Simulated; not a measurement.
This script makes vertical energies of changing the electron count of CH₃FOS₂, SMILES OC(F)(S)S with the Python package of the program (0.2.0).

`ip_ch3fos2.py`
```python
# -*- coding: utf-8 -*-
'''Vertical ionisation energy of CH3FOS2.'''

import dft

BASIS_SET = 'cc-pVDZ'
FUNCTIONAL = 'r2scan0'


def single_point(molecule, charge=0, unpaired=0):
    calc = (
        molecule.calculation()
        .basis(gaussian=BASIS_SET)
        .functional(FUNCTIONAL)
    )
    if charge:
        calc = calc.charge(charge)
    if unpaired:
        calc = calc.spin('collinear', total=unpaired)
    return calc.run().report['free_energy_ev']

GEOMETRY = '''
O     0.20200    1.23250    0.73370
C     0.19360    0.00460    0.11920
F     1.21340   -0.62090    0.69020
S     0.55400    0.15190   -1.64640
S    -1.29620   -0.92480    0.45590
H     0.57730    1.12430    1.57700
H    -0.50880    0.99120   -1.84110
H    -0.84310   -2.01590   -0.14440
'''

ch3fos2 = dft.Crystal.molecule()
for line in GEOMETRY.strip().splitlines():
    symbol, *xyz = line.split()
    ch3fos2 = ch3fos2.atom(symbol, [float(v) for v in xyz])

# delta-SCF style differences, no relaxation
parent = single_point(ch3fos2, 0, 0)
cation = single_point(ch3fos2, 1, 1)
print(f'E(N)   = {parent:.5f} eV')
print(f'E(N-1) = {cation:.5f} eV  (1 unpaired)')
print(f'vertical ionisation energy {cation - parent:.3f} eV')
```

What does it cost to change the electron count at this fixed geometry?

At this unrelaxed geometry removing an electron costs 9.32 eV.

The output:

```console
$ python ip_ch3fos2.py
E(N)   = -27515.05844 eV
E(N-1) = -27505.74094 eV  (1 unpaired)
vertical ionisation energy 9.318 eV
```

Total energies depend on the basis set; only differences at equal settings carry meaning. The geometry is a force-field or estimated start, not a minimum of this method, and the basis set is short of its limit. All parts are taken at fixed geometry, without zero-point energy. At an unrelaxed start these energies can be a whole eV from those at the minimum, and a small affinity can change sign. Wall time of the script: 28 s on 1 thread of Arm Neoverse V1, with other jobs on the host, peak memory 0.38 GiB.
